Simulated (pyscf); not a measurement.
Optimised with ωB97X-D3(BJ)/def2-SVP in PySCF.

PBE/def2-TZVP puts the barrier of `[OH][Ti]([OH])([OH])[OH]` + `[FH]` -> `[OH2]` + `[OH][Ti]([OH])([OH])[F]` (four-centre exchange; singlet surface; O–Ti, F–H broken, H–O, F–Ti formed) at -7.7 kcal/mol and the reaction energy at -13.8 kcal/mol, from the separated reactants. What do r²SCAN/def2-TZVP, B3LYP-D3(BJ)/def2-TZVP, ωB97M-D3(BJ)/def2-TZVP give on the same structures?

r²SCAN: ΔE‡ = -9.3 kcal/mol, ΔE = -13.9 kcal/mol; B3LYP-D3(BJ): ΔE‡ = -6.0 kcal/mol, ΔE = -13.1 kcal/mol; ωB97M-D3(BJ): ΔE‡ = -5.4 kcal/mol, ΔE = -13.2 kcal/mol. PBE's barrier lies among them. Its reaction energy matches one of them and lies within 0.7 kcal/mol of the others. On the reactant side the descent ends in a bound adduct, 10.8 kcal/mol under the separated species and 4.7 kcal/mol under the saddle at ωB97X-D3(BJ)/def2-TZVP. On the product side the descent ends in an adduct with a O–Ti contact, 12.1 kcal/mol under the separated species and 19.0 kcal/mol under the saddle at ωB97X-D3(BJ)/def2-TZVP. At PBE, r²SCAN, B3LYP-D3(BJ), ωB97M-D3(BJ) the saddle lies under the separated reactants, which points to a path from their complex (located at ωB97X-D3(BJ) alone). What is counted as broken (O–Ti) persists as a longer contact in the product adduct; parting that adduct is a step of its own. One saddle was located; it need not be the lowest between these sides.
